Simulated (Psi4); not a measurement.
# A workflow on C2H2ClO+ (SMILES [O+]#CCCl)

Wanted: a geometry optimisation (singlet C2H2ClO+, PBEh-3c/def2-mSVP), then the energy (doublet [C2H2ClO]2+, UPBEh-3c/def2-mSVP), then a structure relaxation (doublet [C2H2ClO]2+, UPBEh-3c/def2-mSVP), then a structure relaxation (doublet [C2H2ClO]2+, UPBEh-3c/def2-mSVP) of C2H2ClO. 

Program for the calculation: Psi4 1.11.

### 1 The structure to begin with

The species is C2H2ClO+ (6 atoms), meant as a singlet with charge +1. SMILES: `[O+]#CCCl`. Geometry: relaxed at GFN2-xTB. The run starts from this shape.

Bond lengths: O1–C2 1.115 Å, C2–C3 1.390 Å, C3–Cl4 1.844 Å, C3–H5 1.099 Å, C3–H6 1.099 Å. Angles: O1–C2–C3 174.9°, C2–C3–Cl4 96.4°, C2–C3–H5 114.4°, C2–C3–H6 114.4°, Cl4–C3–H5 110.5°, Cl4–C3–H6 110.5°, H5–C3–H6 109.9°.

### 2 A geometry optimisation at PBEh-3c/def2-mSVP (density fitting) (run 1)

The input, run.py:

```python
import psi4

psi4.set_memory('1600 MB')
psi4.set_num_threads(1)
psi4.core.set_output_file('run.log', False)

geom = psi4.geometry("""
1 1
O      0.378660    -1.857600     0.752710
C      0.287180    -0.800080     0.410160
C      0.071320     0.483750    -0.077680
Cl    -1.454590     0.086830    -1.033570
H      0.860790     0.852830    -0.747860
H     -0.143360     1.234270     0.696240
units angstrom
symmetry c1
""")

e = psi4.optimize('pbeh-3c', molecule=geom)
print(f'total energy {e:.8f} hartree = {e * 27.211386:.5f} eV')
geom.save_xyz_file('final.xyz', False)
```

Run with:

```sh
$ python run.py
```

run.log:

```text
[...]
  Running in c1 symmetry.
[...]
  Nuclear repulsion =  139.623384987764325
[...]
  Multiplicity = 1
[...]
  Nalpha       = 19
  Nbeta        = 19
[...]
    Number of basis functions: 67
[...]
   @DF-RKS iter   1:  -611.60010439837697    1.60058e-02   5.24705e-03 ADIIS/DIIS
[...]
   @DF-RKS iter   8:  -611.65682809953535   -9.09495e-13   5.41389e-09 DIIS
[...]
  @DF-RKS Final Energy:  -611.65682809953535
   => Energetics <=
    Nuclear Repulsion Energy =            137.7343123641180966
    One-Electron Energy =               -1104.4125541881201116
    Two-Electron Energy =                 382.8530793870102116
    DFT Exchange-Correlation Energy =     -27.8378898711483593
    Empirical Dispersion Energy =           0.0062242086048196
    VV10 Nonlocal Energy =                  0.0000000000000000
    Total Energy =                       -611.6568280995353462
[...]
  -Total Gradient:
     Atom            X                  Y                   Z
    ------   -----------------  -----------------  -----------------
       1       -0.000034990800    -0.000026457749    -0.000014000606
       2        0.000125009284    -0.000235032669     0.000143743108
       3        0.000025571362     0.000269694902    -0.000052328391
       4        0.000053287230    -0.000021449942     0.000042782977
       5       -0.000059852434    -0.000017217540    -0.000048093011
       6       -0.000069840033    -0.000013980095    -0.000033123891
[...]
```

On the terminal:

```text
Some dependencies such as QCElemental have not yet finished migration to pydantic v2. If issues are encountered please downgrade pydantic or upgrade QCElemental as appropriate
	Previous geometry is closer to target in internal coordinates, so using that one.

	Best geometry has RMS(Delta(q)) = 9.05e-08

Optimizer: Optimization complete!
total energy -611.65682810 hartree = -16644.03005 eV
```

Run time: 19 s. Hardware: 1 thread of Intel Xeon 6975P-C (Granite Rapids), shared host; peak memory 0.46 GiB.

The path in brief:

```csv
step,energy from the first frame kept (eV),largest force (eV/Å)
0,0.0000,2.4692
1,-0.1293,1.2024
2,-0.1682,0.1269
3,-0.1697,0.0542
4,-0.1698,0.0156
```

After the run. Bond lengths: O1–C2 1.110 Å, C2–C3 1.450 Å, C3–Cl4 1.759 Å, C3–H5 1.096 Å, C3–H6 1.096 Å. Angles: O1–C2–C3 177.7°, C2–C3–Cl4 106.3°, C2–C3–H5 108.1°, C2–C3–H6 108.1°, Cl4–C3–H5 112.4°, Cl4–C3–H6 112.4°, H5–C3–H6 109.3°.

### 3 Doublet [C2H2ClO]2+: a single-point energy at UPBEh-3c/def2-mSVP (density fitting) (run 2)

The input, calc.inp:

```
memory 1600 MB

molecule {
  2 2
  O      0.493256    -1.918498     0.848598
  C      0.291835    -0.905384     0.441478
  C     -0.017580     0.396639    -0.116771
  Cl    -1.476972     0.188504    -1.076033
  H      0.837974     0.719218    -0.721531
  H     -0.159593     1.097619     0.714027
  units angstrom
  symmetry c1
}

set {
  reference uks
}

energy_value = energy("pbeh-3c")
```

Run with:

```sh
$ psi4 -n 1 calc.inp calc.out
```

calc.out:

```text
[...]
  Running in c1 symmetry.
[...]
  Nuclear repulsion =  137.734292682412928
[...]
  Multiplicity = 2
[...]
  Nalpha       = 19
  Nbeta        = 18
[...]
    Number of basis functions: 67
[...]
   @DF-UKS iter   1:  -610.90006094904516    7.38543e-01   6.50355e-03 ADIIS/DIIS
[...]
   @DF-UKS iter  10:  -610.99591362184879   -1.93859e-08   8.24765e-07 DIIS
[...]
   @S^2 Observed:                7.537018336E-01
[...]
  @DF-UKS Final Energy:  -610.99591362184879
   => Energetics <=
    Nuclear Repulsion Energy =            137.7342926824129279
    One-Electron Energy =               -1092.8370791731356348
    Two-Electron Energy =                 371.6953113032789133
    DFT Exchange-Correlation Energy =     -27.5946626427429074
    Empirical Dispersion Energy =           0.0062242083378742
    VV10 Nonlocal Energy =                  0.0000000000000000
    Total Energy =                       -610.9959136218487856
[...]
 Multipole Moments:
 ------------------------------------------------------------------------------------
     Multipole            Electronic (a.u.)      Nuclear  (a.u.)        Total (a.u.)
 ------------------------------------------------------------------------------------
 L = 1.  Multiply by 2.5417464519 to convert [e a0] to [Debye]
 Dipole X            :         -1.8576820            2.4887655            0.6310835
 Dipole Y            :         -0.7204194            1.8768143            1.1563949
 Dipole Z            :         -1.1010403            1.2346891            0.1336488
 Magnitude           :                                                    1.3241516
[...]
```

It took 6.6 s on 1 thread of Intel Xeon 6975P-C (Granite Rapids), shared host; peak memory 0.43 GiB.

### 4 Doublet [C2H2ClO]2+: a geometry optimisation at UPBEh-3c/def2-mSVP (density fitting) (run 3)

The input, calc.dat:

```
memory 1.6 GB

molecule molecule1 {
  2 2
  O      0.493256    -1.918498     0.848598
  C      0.291835    -0.905384     0.441478
  C     -0.017580     0.396639    -0.116771
  Cl    -1.476972     0.188504    -1.076033
  H      0.837974     0.719218    -0.721531
  H     -0.159593     1.097619     0.714027
  units angstrom
  symmetry c1
}

set globals {
  reference uks
}

optimize("pbeh-3c")
```

Run with:

```sh
$ psi4 calc.dat calc.out -n 1
```

calc.out:

```text
Psi4 1.11 release

gradient() will perform analytic gradient computation.

   => Loading Basis Set <=

    Name: DEF2-MSVP
    Role: ORBITAL
    Keyword: BASIS

   => PBEH3C: Empirical Dispersion <=

        s6 =       1.000000
        s8 =       0.000000
        a1 =       0.486000
        a2 =       4.500000

[... 824 lines left out ...]
   @DF-UKS iter   2:  -611.00029257770973   -6.65069e-06   1.38583e-05 DIIS
[... 1131 lines left out ...]
   @DF-UKS iter   9:  -610.98234621907557   -4.55892e-07   8.74622e-07 DIIS
[... 906 lines left out ...]
   @DF-UKS iter   7:  -610.96812162106494   -6.47238e-06   1.56224e-05 DIIS
[... 961 lines left out ...]
	                                 ==> Convergence Check <==
[... 1010 lines left out ...]
PsiException: Could not converge SCF iterations in 100 iterations.
[... 1 line left out ...]
  Failed to converge.
[... 4 lines left out ...]
psi4.driver.p4util.exceptions.SCFConvergenceError: Could not converge SCF iterations in 100 iterations.

Printing out the relevant lines from the Psithon --> Python processed input file:
      units angstrom
      symmetry c1
    ""","molecule1")
    core.IO.set_default_namespace("molecule1")
    core.set_global_option("REFERENCE", "uks")
--> optimize("pbeh-3c")

!-------------------------------------------------------!
!                                                       !
!  Could not converge SCF iterations in 100 iterations. !
!                                                       !
!-------------------------------------------------------!

    Psi4 run time: 0:02:37.68

[set-up sections that repeat, and orbital energies of the middle runs, are left out above]
```

It took 2.6 min on 1 thread of Intel Xeon 6975P-C (Granite Rapids), shared host; peak memory 0.49 GiB.

No converged result was reached.

### 5 Doublet [C2H2ClO]2+: a structure relaxation at UPBEh-3c/def2-mSVP (density fitting) (run 4)

calc.dat, as its differences from that of step 4:

```diff
@@ -15,3 +15,7 @@
 set globals {
-  reference uks
+  reference          uks
+  level_shift        0.3
+  level_shift_cutoff 1e-09
+  d_convergence      1e-06
+  maxiter            150
 }
```

Run with:

```sh
$ psi4 calc.dat calc.out -n 1
```

calc.out:

```text
Psi4 1.11 release

gradient() will perform analytic gradient computation.

   => Loading Basis Set <=

    Name: DEF2-MSVP
    Role: ORBITAL
    Keyword: BASIS

   => PBEH3C: Empirical Dispersion <=

        s6 =       1.000000
        s8 =       0.000000
        a1 =       0.486000
        a2 =       4.500000

[... 619 lines left out ...]
 Dipole Y            :         -0.6914260            1.7863818            1.0949558
[... 1330 lines left out ...]
   @DF-UKS iter  14:  -610.98256360911103   -1.12823e-07   2.18146e-06 DIIS/SHIFT
[... 915 lines left out ...]
    Total Energy =                       -610.9792052200205035
[... 845 lines left out ...]
   @DF-UKS iter  32:  -610.90678000461958   -4.33110e-08   1.59960e-06 DIIS/SHIFT
[... 1068 lines left out ...]
PsiException: Could not converge geometry optimization in 50 iterations.
[... 4 lines left out ...]
psi4.driver.p4util.exceptions.OptimizationConvergenceError: Could not converge geometry optimization in 50 iterations.
[... 1 line left out ...]
Printing out the relevant lines from the Psithon --> Python processed input file:
    core.set_global_option("REFERENCE", "uks")
    core.set_global_option("LEVEL_SHIFT", 0.3)
    core.set_global_option("LEVEL_SHIFT_CUTOFF", 1e-09)
    core.set_global_option("D_CONVERGENCE", 1e-06)
    core.set_global_option("MAXITER", 150)
--> optimize("pbeh-3c")

!-------------------------------------------------------------!
!                                                             !
!  Could not converge geometry optimization in 50 iterations. !
!                                                             !
!-------------------------------------------------------------!

    Psi4 run time: 0:05:46.33

[set-up sections that repeat, and orbital energies of the middle runs, are left out above]
```

Run time: 5.8 min. Hardware: 1 thread of Intel Xeon 6975P-C (Granite Rapids), shared host; peak memory 0.48 GiB.

The run stopped without converging.

### 6 Outcome

| quantity | value |
| --- | --- |
| run 1, PBEh-3c/def2-mSVP: total energy at the end | -611.65683 Eh |
| run 1, PBEh-3c/def2-mSVP: HOMO energy | -16.01 eV |
| run 1, PBEh-3c/def2-mSVP: LUMO energy | -8.27 eV |
| run 1, PBEh-3c/def2-mSVP: HOMO–LUMO gap | 7.74 eV |
| doublet [C2H2ClO]2+, run 2: total energy | -610.99591 Eh |
| doublet [C2H2ClO]2+, run 2: HOMO energy (highest over α and β) | -25.18 eV |
| doublet [C2H2ClO]2+, run 2: LUMO energy (lowest over α and β) | -19.90 eV |
| doublet [C2H2ClO]2+, run 2: ⟨S²⟩ | 0.754 |
| doublet [C2H2ClO]2+, run 3 | no result (not converged) |
| doublet [C2H2ClO]2+, run 4 | no result (not converged) |

**Reading.** The optimisation (run 1, PBEh-3c/def2-mSVP) took 5 steps and changed the energy by -0.170 eV. 2 of the 4 runs did not end normally.
